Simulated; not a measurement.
Input for the program: R-wB97X-V/def2-TZVPPD on CH4S (SMILES CS) with ghost functions. Files ending in .json are basis or fitting sets from the Basis Set Exchange.

Input:
```yaml
crystal:
  periodic: [false, false, false]
  atoms:
    - {symbol: C, position_ang: [0.22612693, 1.17842446, 2.81184863]}
    - {symbol: S, position_ang: [0.62349914, -0.52910083, 2.30399625]}
    - {symbol: H, position_ang: [-0.14104048, 1.19934672, 3.83476581]}
    - {symbol: H, position_ang: [1.16055890, 1.73304222, 2.75476458]}
    - {symbol: H, position_ang: [-0.49346416, 1.62526909, 2.13086053]}
    - {symbol: H, position_ang: [-0.62355323, -1.02449205, 2.37116449]}
basis:
  gaussian:
    orbitals: def2-TZVPPD.json
    ghost_atoms:
      - {symbol: F, position_ang: [0.31125763, 0.51762906, -0.58608291]}
      - {symbol: H, position_ang: [0.47660562, 0.05954985, 0.22383835]}
hamiltonian:
  xc: {name: wB97X-V}
scf: {lower_state_search: off}
```

The head of its log:

```
WARN dft: RAYON_NUM_THREADS=1 ignored (pool sized by the plan → 1); use --threads N
Functional definition: wB97X-V
these checks for a lower state are left out or cut short: stability, starts, cluster_reference, orbital_swaps, neighbouring_geometries, increment
integrals: 0.15 GiB planned
993 factors; their error is unknown
integrals: 0.19 GiB planned
286 factors; integrals over basis functions are off by at most 3.6e-5 eV
mean field: 1.21 GiB planned
mean field evaluation 1: about -11935.0707 eV, gradient 2.4e1 eV
mean field evaluation 2: about -11935.8057 eV, gradient 1.7e1 eV
```

Question: Predict the final total energy.

Answer: -438.6564 hartree.
